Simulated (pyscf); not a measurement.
# Four-centre exchange: `[BH2][NH2]` + `[NH3]` → `[BH2][NH2]` + `[NH3]`

Gas phase, singlet surface, charge 0. Bonds broken: B1–H8, H3–N7. Bonds formed: B1–H3, N7–H8. Structures and frequencies: ωB97X-D3(BJ)/def2-SVP in PySCF. Correlated levels are frozen-core, on RHF or UHF. ΔMP2 is the change of the MP2 total energy from the triple- to the quadruple-zeta basis.

Transition state (Å):

```xyz
10

B      0.0861     0.7325    -0.1259
N      1.4475     0.4297    -0.3672
H     -1.4711    -0.7142     0.3374
H     -0.2064     1.8099    -0.6607
H      2.0763     1.0220    -0.9027
H      1.9059    -0.4052    -0.0234
N     -1.9019    -0.7442     1.3381
H     -1.1081    -0.0222     1.5288
H     -2.8396    -0.3274     1.3818
H     -1.8347    -1.6404     1.8382
```

One imaginary mode, 1177i cm⁻¹; descent along it reached the two sides named, in the forms told below.

| bond | change | reactant side (Å) | saddle | product side |
|---|---|---|---|---|
| B1–H8 | breaks | 1.192 | 2.176 | 3.3 |
| H3–N7 | breaks | 1.020 | 1.090 | 3.3 |
| B1–H3 | forms | 3.4 | 2.176 | 1.217 |
| N7–H8 | forms | 2.8 | 1.090 | 1.003 |

Electronic energies relative to the separated reactants (eV):

```json
[
 {"level": "ωB97X-D3(BJ)/def2-TZVP", "barrier": "3.77", "reaction energy": "0.00", "reverse barrier": "3.77"},
 {"level": "PBE/def2-TZVP", "barrier": "3.28", "reaction energy": "0.00", "reverse barrier": "3.28"},
 {"level": "r²SCAN/def2-TZVP", "barrier": "3.60", "reaction energy": "0.00", "reverse barrier": "3.60"},
 {"level": "B3LYP-D3(BJ)/def2-TZVP", "barrier": "3.60", "reaction energy": "0.00", "reverse barrier": "3.60"},
 {"level": "PBE0-D3(BJ)/def2-TZVP", "barrier": "3.50", "reaction energy": "0.00", "reverse barrier": "3.50"},
 {"level": "M06-2X/def2-TZVP", "barrier": "3.75", "reaction energy": "0.00", "reverse barrier": "3.75"},
 {"level": "ωB97M-D3(BJ)/def2-TZVP", "barrier": "3.66", "reaction energy": "0.00", "reverse barrier": "3.66"},
 {"level": "HF/def2-TZVP", "barrier": "4.42", "reaction energy": "0.00", "reverse barrier": "4.42"},
 {"level": "MP2/def2-QZVPP", "barrier": "3.78", "reaction energy": "0.00", "reverse barrier": "3.78"},
 {"level": "CCSD/def2-TZVPP", "barrier": "3.86", "reaction energy": "0.00", "reverse barrier": "3.86"},
 {"level": "CCSD(T)/def2-TZVPP", "barrier": "3.73", "reaction energy": "0.00", "reverse barrier": "3.73"},
 {"level": "CCSD(T)/def2-TZVPP + ΔMP2(QZVPP)", "barrier": "3.74", "reaction energy": "0.00", "reverse barrier": "3.74"}
]
```

With CCSD(T)/def2-TZVPP + ΔMP2(QZVPP) energies and thermal terms (ideal gas, 1 atm, RRHO with modes under 100 cm⁻¹ raised to 100, one conformer, R ln 2 for chiral ones without a mode under 150 cm⁻¹), in eV:

```
T (K)   ΔH‡   ΔG‡    ΔH    ΔG
-----  ----  ----  ----  ----
298    3.68  4.02  0.00  0.00
600    3.69  4.37  0.00  0.00
900    3.72  4.70  0.00  0.00
1200   3.76  5.02  0.00  0.00
```

On the product side the descent ends in a complex (not fully relaxed), 0.18 eV under the separated species and 3.95 eV under the saddle at ωB97X-D3(BJ)/def2-TZVP. The reactants may also form a dative adduct at H₂B–NH₂; it and routes through it were not searched. The products may also form a dative adduct at H₂B–NH₂; it and routes through it were not searched. The same reactants have a lower exit, to H₂N–BH–NH₂ + H₂ (barrier +1.42 eV at ωB97M-D3(BJ), against +3.66 eV here). Another saddle between the same species, by other bonds, lies lower (0.58 eV against 3.66 eV at ωB97M-D3(BJ)). The CCSD(T) − MP2 part came from the unnamed code, without density fitting, on the same reference.
